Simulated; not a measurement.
Results of r²SCAN+SOC (PAW) for rock-salt CsF.

Settings: plane-wave cutoff 560 eV, 10×10×10 k mesh, Fermi–Dirac smearing 0.01 eV, PAW data made under PBE.

Pressure at four volumes; x = ln(V/27.152 Å³). One pressure is withheld.

| V (Å³/atom) | x | P (GPa) |
|---|---|---|
| 25.523 | -0.0619 | ? |
| 26.066 | -0.0408 | 1.176 |
| 27.152 | 0.0000 | 0.000 |
| 28.782 | 0.0583 | -1.295 |

Pass a parabola P(x) through the three rows shown, estimate the bulk modulus and its pressure derivative near zero pressure, and predict the withheld pressure.

Slopes between the rows: (0.000 − (1.176))/(0.0000 − (-0.0408)) = -28.82 and (-1.295 − (0.000))/(0.0583 − (0.0000)) = -22.21 GPa. Their difference over the span 0.0991 is c = 6.61/0.0991 = 66.7 GPa, so P(x) = 1.176 + (-28.82)(x − (-0.0408)) + 66.7 (x − (-0.0408))(x − (0.0000)). At the middle row B = −dP/dx = −[-28.82 + 66.7 × 0.0408] = 26.1 GPa, and B′ = dB/dP = 2c/B = 5.1. At x = -0.0619 the parabola gives 1.871 GPa; the run gives 1.883 GPa. The Birch–Murnaghan fit to the energies at all volumes has B0 = 25.9 GPa and B′ = 5.2.
